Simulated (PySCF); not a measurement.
Isomers of C5H11N. Method used: TDDFT PBE0/def2-SVPD, vertical, gas phase, core orbitals frozen in the response in PySCF. Geometries: GFN2-xTB; one conformer of each isolated species. Triplets are in the Tamm–Dancoff approximation.

A. `C/C=C/CCN`
B. `C([C@@H]1C[C@H]1C)N`
C. `C1CC1CCN`

Lowest singlet levels (six at most, fewer where fewer were computed) with oscillator strengths:

1. 6.26 eV (f 0.011); 7.04 eV (f 0.005); 7.13 eV (f 0.005); 7.41 eV (f 0.029); 7.76 eV (f 0.004); 7.77 eV (f 0.003); T1 5.96 eV
2. 6.14 eV (f 0.013); 6.35 eV (f 0.134); 6.72 eV (f 0.013); 6.86 eV (f 0.007); 7.14 eV (f 0.032); 7.31 eV (f 0.017); T1 4.38 eV
3. 6.30 eV (f 0.010); 7.05 eV (f 0.030); 7.20 eV (f 0.003); 7.34 eV (f 0.014); 7.67 eV (f 0.015); 7.78 eV (f 0.023); T1 6.00 eV

Question: Which spectrum belongs to which structure?

Answer: 1 = C, 2 = A, 3 = B.
- A: S1 at 6.14 eV, HOMO→LUMO+1 (78%), HOMO→LUMO (11%); Löwdin shares by element: HOMO nitrogen 41%, carbon 33% or more (atoms not listed hold the other 26%); LUMO carbon 74% or more (atoms not listed hold the other 26%); HOMO -6.60 and LUMO 0.58 eV.
- B: S1 at 6.30 eV, HOMO→LUMO (81%), HOMO→LUMO+1 (15%); Löwdin shares by element: HOMO nitrogen 62%, carbon 13% or more, hydrogen 12% or more; LUMO carbon 26% or more, hydrogen 19% or more (atoms not listed hold the other 55%); HOMO -6.81 and LUMO 0.86 eV.
- C: S1 at 6.26 eV, HOMO→LUMO (85%), HOMO→LUMO+1 (11%); Löwdin shares by element: HOMO nitrogen 62%, carbon 14% or more, hydrogen 13% or more; LUMO hydrogen 30% or more, carbon 18% or more (atoms not listed hold the other 52%); HOMO -6.80 and LUMO 0.87 eV.
A and C have S1 within 0.12 eV of each other; their strongest listed levels stand at 6.35 eV (f 0.134) and 7.41 eV (f 0.029).
B and C have S1 within 0.05 eV of each other; their strongest listed levels stand at 7.05 eV (f 0.030) and 7.41 eV (f 0.029).

Run times: 3 timed runs behind this (TDDFT PBE0/def2-SVPD; inputs of 17 atoms) needed 25 to 75 s of wall time each, on one thread of Arm Neoverse V2 (where recorded). Some hosts were shared, so the times are rough.
